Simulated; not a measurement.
in.yaml

```yaml
crystal:
  periodic: [false, false, false]
  atoms:
    - {symbol: Si, position_ang: [0.000000, 0.000000, 0.000000]}
    - {symbol: B, position_ang: [0.000000, 0.000000, 1.919159]}
basis:
  gaussian: {orbitals: "6-31++G**"}
magnetization: {spin_polarized: false, initial_magnetization: 3}
hamiltonian: {pseudopotentials: {relativity: none}}
correlation: {method: bccd_t, electrons: valence, diis_vectors: 1}
```

```sh
$ dft run in.yaml --threads 1 --pin off --events-out ev --progress --plain --max-ram 2393MiB
```

The program prints:

```
354 factors; integrals over basis functions are off by at most 8.1e-4 eV
mean field evaluation 1: about -8528.2341 eV, gradient 6.1e0 eV
mean field evaluation 2: about -8528.2639 eV, gradient 6.1e0 eV
mean field evaluation 4: about -8528.9113 eV, gradient 2.0e0 eV
mean field evaluation 8: about -8529.0822 eV, gradient 8.9e-1 eV
mean field evaluation 16: about -8529.1346 eV, gradient 7.7e-7 eV
mean field evaluation 32: about -8527.4607 eV, gradient 1.1e1 eV
mean field evaluation 64: about -8529.1335 eV, gradient 1.1e-1 eV
mean field evaluation 96: about -8526.3034 eV, gradient 2.7e-1 eV
mean field evaluation 128: about -8524.9024 eV, gradient 8.3e0 eV
mean field evaluation 160: about -8526.3084 eV, gradient 4.2e-2 eV
...
cycle  17  -3.71873262 eV  change   -2.6e-5 eV  update   5.4e-5
cycle  18  -3.71872023 eV  change    1.2e-5 eV  update   4.2e-5
cycle  19  -3.71873239 eV  change   -1.2e-5 eV  update   3.3e-5
cycle  20  -3.71872364 eV  change    8.7e-6 eV  update   2.4e-5
cycle  21  -3.71873219 eV  change   -8.5e-6 eV  update   1.5e-5
cycle  22  -3.71872788 eV  change    4.3e-6 eV  update   1.1e-5
cycle  23  -3.71873078 eV  change   -2.9e-6 eV  update   8.2e-6
cycle  24  -3.71872896 eV  change    1.8e-6 eV  update   6.5e-6
cycle  25  -3.71873127 eV  change   -2.3e-6 eV  update   4.6e-6
cycle  26  -3.71872990 eV  change    1.4e-6 eV  update   3.1e-6
perturbative correction -0.21083895 eV, -0.0077481884 hartree
Total energy: -8533.06415769 eV, -313.5843238766 hartree
```

Ran on 1 thread of Arm Neoverse V1, shared host: 2.2 s wall, 0.11 GiB peak host memory.
